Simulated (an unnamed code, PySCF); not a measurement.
**C2H6 (SMILES CC): values from several kinds of calculation**

```
quantity                             value                                                                             level  conditions
--------------------------  --------------  --------------------------------------------------------------------------------  ----------
dipole moment                       0.00 D                                                             PBE/def2-TZVPD, PySCF         [1]
dipole moment                       0.00 D                                                             PBE/def2-TZVPD, PySCF         [2]
dipole moment                       0.00 D                                                            PBE0/def2-TZVPD, PySCF         [1]
dipole moment                       0.00 D                                                           ωB97X/def2-TZVPD, PySCF         [2]
highest occupied level            -8.14 eV                                                             PBE/def2-TZVPD, PySCF         [1]
highest occupied level            -8.13 eV                                                             PBE/def2-TZVPD, PySCF         [2]
highest occupied level            -9.59 eV                                                            PBE0/def2-TZVPD, PySCF         [1]
highest occupied level           -12.10 eV                                                           ωB97X/def2-TZVPD, PySCF         [2]
mean static polarisability      29.7 bohr³                                                             PBE/def2-TZVPD, PySCF         [1]
mean static polarisability      29.7 bohr³                                                             PBE/def2-TZVPD, PySCF         [2]
mean static polarisability      28.7 bohr³                                                            PBE0/def2-TZVPD, PySCF         [1]
mean static polarisability      28.4 bohr³                                                           ωB97X/def2-TZVPD, PySCF         [2]
orbital gap                        8.06 eV                                                             PBE/def2-TZVPD, PySCF         [2]
orbital gap                        8.06 eV                                                             PBE/def2-TZVPD, PySCF         [1]
orbital gap                       10.12 eV                                                            PBE0/def2-TZVPD, PySCF         [1]
orbital gap                       14.34 eV                                                           ωB97X/def2-TZVPD, PySCF         [2]
atomisation energy          712.9 kcal/mol  CCSD(T)/CBS(cc-pVQZ,cc-pV5Z) + [CCSDT(Q) - CCSD(T)]/cc-pVDZ + core + X2C, unnamed        [3]
```

[1] gas phase, geometry ωB97X-D3(BJ)/def2-TZVP. [2] gas phase, geometry r2SCAN-D4/def2-TZVP. [3] electronic, to ground-state atoms. No spin-orbit coupling.

Levels differ between rows, so values are not all on one footing.

The unnamed code is an electronic-structure program.
